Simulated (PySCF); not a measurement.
Input file for PySCF: U-HF/6-31G* on BH, a point of a bond scan (R = 0.986 Å).

```python
from pyscf import gto, scf, dft, mp
from pyscf.data.elements import chemcore

mol = gto.M(
    atom='''
    B    -0.00000000   -0.00000000   -0.20550988
    H     0.00000000    0.00000000    0.78093754
    ''',
    basis='6-31g*',
    cart=True,
    charge=0, spin=0, verbose=3, max_memory=1800)
mf = scf.UHF(mol)
mf.conv_tol = 1e-8
mf.max_cycle = 100
mf.init_guess_breaksym = True
mf.kernel()
if not mf.converged:
    mf = mf.newton().run(mf.mo_coeff, mf.mo_occ)
for _ in range(4):
    mo, _, stable, _ = mf.stability(return_status=True)
    if stable:
        break
    mf.kernel(mf.make_rdm1(mo, mf.mo_occ))
```

The log:

```
converged SCF energy = -25.0834275281397  <S^2> = 4.1761172e-10  2S+1 = 1
<class 'pyscf.scf.uhf.UHF'> wavefunction has an internal instability
converged SCF energy = -25.0925165879308  <S^2> = 0.53399319  2S+1 = 1.7708678
<class 'pyscf.scf.uhf.UHF'> wavefunction is stable in the internal stability analysis
```

Self-consistency was reached. Its determinant has ⟨S²⟩ = 0.53, a mixture of spin states.

Cost: roughly 0.10 core-seconds.
